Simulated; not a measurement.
For BiOCl (P4/nmm, No. 129), PBE (plane waves, PAW) gives:

```
Quantity                      Value
-------------------  --------------
lattice parameter a         3.909 Å
lattice parameter c         8.171 Å
formation enthalpy   -1.262 eV/atom
```

Question: What does r²SCAN+rVV10 (PAW) give for the same quantities?

Answer: 
- lattice constant a: 3.887 Å (falls by 0.6 %)
- lattice parameter c: 7.376 Å (decreases by 9.7 %)
- formation enthalpy: -1.504 eV/atom (moves by -0.242 eV/atom)

For comparison: formation enthalpy -1.268 eV/atom (measured, 298 K, copied from a table, unchecked, not corrected to a static lattice; as tabulated in the CRC Handbook).

Changes are worked out from the printed values.

Unless a cell is named, each level is at its own relaxed cell (PBE 20.81, r²SCAN+rVV10 18.57 Å³/atom).

Levels without +SOC leave out spin–orbit coupling, which shifts energies and cells of such heavy elements.

The program's density-functional and Hartree–Fock values are scalar-relativistic unless marked +SOC, with PAW data made under PBE.
